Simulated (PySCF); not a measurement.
Ranking problems on computed properties.

Species are written as SMILES; each is one conformer at its optimised geometry, gas phase, non-relativistic unless stated; the electronic structure was computed with PySCF and density fitting.

The conformers computed, where there is a choice (atom-mapped SMILES and torsion angles):
- `[O:1]=[CH:2][c:3]1[cH:4][cH:5][cH:6][cH:7][p:8]1`: O1–C2–C3–C4 0°
- `[N:1]#[C:2][c:3]1[cH:4][cH:5][c:6]([NH2:7])[cH:8][cH:9]1`: H–N7–C6–C5 166°, H–N7–C6–C5 18°
- `[CH3:1][S:2][SiH2:3][PH2:4]`: C1–S2–Si3–P4 -174°, H–P4–Si3–S2 -168°, H–P4–Si3–S2 -75°
- `[O:1]=[CH:2][c:3]1[cH:4][cH:5][cH:6][p:7][cH:8]1`: O1–C2–C3–C4 0°

**Question.** Rank by smallest rotational constant, highest first (GFN2-xTB).
A. `O=Cc1cccpc1`
B. `O=Cc1ccccp1`
C. `N#Cc1ccc(N)cc1`
D. `CC#Cc1cncnc1`
E. `CS[SiH2]P`
F. `C1=CC=C2NN=CC2=C1`

**Answer.** E (1.312 GHz), F (1.175 GHz), B (1.021 GHz), A (0.950 GHz), C (0.856 GHz), D (0.745 GHz).

**Question.** Rank by HOMO–LUMO gap, highest first (CAM-B3LYP/def2-SVPD at GFN2-xTB geometries).
A. `C#CC1=COC(C)=P1`
B. `N#Cc1ccc(N)cc1`
C. `O=Cc1cccpc1`
D. `n1c(cccc1Cl)F`
E. `CS[SiH2]P`

**Answer.** E (8.97 eV), D (8.55 eV), A (8.02 eV), B (7.71 eV), C (7.32 eV).

**Question.** Rank by dipole moment, highest first (CAM-B3LYP/def2-SVPD at GFN2-xTB geometries).
A. `C#Cc1coc(C)p1`
B. `O=CC1=CC=CP=C1`
C. `Fc1cccc(Cl)n1`
D. `CS[SiH2]P`
E. `N#Cc1ccc(N)cc1`
F. `CC#CC1=CN=CN=C1`

**Answer.** E (6.93 D), C (3.86 D), F (3.35 D), B (2.06 D), D (1.79 D), A (1.45 D).

**Question.** Give the two extremes of that set in atomic units.

**Answer.** `C#Cc1coc(C)p1`: 0.57 au; `N#Cc1ccc(N)cc1`: 2.73 au.

**Question.** Rank by HOMO energy, highest first (CAM-B3LYP/def2-SVPD at GFN2-xTB geometries).
A. `Fc1cccc(Cl)n1`
B. `CS[SiH2]P`
C. `O=Cc1ccccp1`
D. `C#Cc1coc(C)p1`

**Answer.** D (-7.89 eV), B (-8.17 eV), C (-8.79 eV), A (-8.91 eV).

**Question.** Give the two extremes of that set in hartree.

**Answer.** `Fc1cccc(Cl)n1`: -0.328 Eh; `C#Cc1coc(C)p1`: -0.290 Eh.

**Question.** Rank by electronic spatial extent ⟨r²⟩ about the centre of nuclear charge, highest first (CAM-B3LYP/def2-SVPD at GFN2-xTB geometries).
A. `O=Cc1ccccp1`
B. `O=Cc1cccpc1`
C. `[SiH2](P)SC`
D. `Fc1cccc(Cl)n1`
E. `N#Cc1ccc(N)cc1`
F. `CC#Cc1cncnc1`
G. `C#Cc1coc(C)p1`

**Answer.** F (1479 bohr²), E (1267 bohr²), G (1177 bohr²), B (1133 bohr²), D (1109 bohr²), A (1078 bohr²), C (897 bohr²).

**Question.** Rank by lowest triplet excitation (Tamm–Dancoff), lowest first (TDA CAM-B3LYP/def2-SVPD at GFN2-xTB geometries).
A. `CC#Cc1cncnc1`
B. `c1c(C=O)cpcc1`
C. `Fc1cccc(Cl)n1`
D. `CS[SiH2]P`
E. `c1(C#N)ccc(cc1)N`

**Answer.** B (3.06 eV), E (3.52 eV), A (3.69 eV), C (4.10 eV), D (5.19 eV).

Time and hardware: 8 timed runs behind this (inputs of 11 to 15 atoms) needed 13 to 80 s of wall time each (median 40 s), on one thread of various Arm Neoverse and Intel Xeon processors (where recorded). Some hosts were shared, so the times are rough.
